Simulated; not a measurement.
An input meant for Na2O (charge 0, singlet; atoms displaced at random, 0.15 Å in each coordinate).

```yaml
crystal:
  periodic: [false, false, false]
  atoms:
    - {symbol: Na, position_ang: [-1.571572, -1.048325, 0.348253]}
    - {symbol: Na, position_ang: [1.424085, 1.362089, 0.030799]}
    - {symbol: O, position_ang: [0.135617, -0.258864, 0.084774]}
basis:
  gaussian: {orbitals: STO-3G}
hamiltonian: {xc: {name: HF}}
correlation: {active_space: {window: {electrons: 40, orbitals: 30}}}
accuracy: high
scf: {omitted_lower_state_checks: [starts]}
output: {forces: true}
```

```sh
$ dft run in.yaml --threads 4 --pin off --events-out ev --progress --plain --max-ram 3916MiB
```

Problem. Predict how the program answers.

Solution. The run stopped with an error. The active space doesn't fit the electrons.
```
Functional definition: HF
393 factors; integrals over basis functions are off by at most 1.4e-8 eV
mean field evaluation 1: about -10695.5542 eV, gradient 3.6e1 eV
mean field evaluation 2: about -10695.5682 eV, gradient 3.6e1 eV
mean field evaluation 4: about -10702.2288 eV, gradient 4.1e0 eV
mean field evaluation 8: about -10702.3671 eV, gradient 2.8e-1 eV
mean field evaluation 16: about -10702.3683 eV, gradient 1.5e-8 eV
mean field -10702.36829757 eV, -393.3047806099 hartree, gradient 1.5e-8 eV, S^2 0.000000; 0 other end points of the search recorded, 0 dependent functions left out
reference -10702.36829757 eV, -393.3047806099 hartree; 15, 15 occupied and 8, 8 virtual orbitals, 393 factors
Error: 40 electrons in 30 orbitals form no window around the highest filled level of the reference
```

Time and hardware: the run behind this (3 atoms in its input) lasted 0.1 s of wall time on 4 threads of Arm Neoverse V2. The host was shared, so the time is rough. The program was a development build.
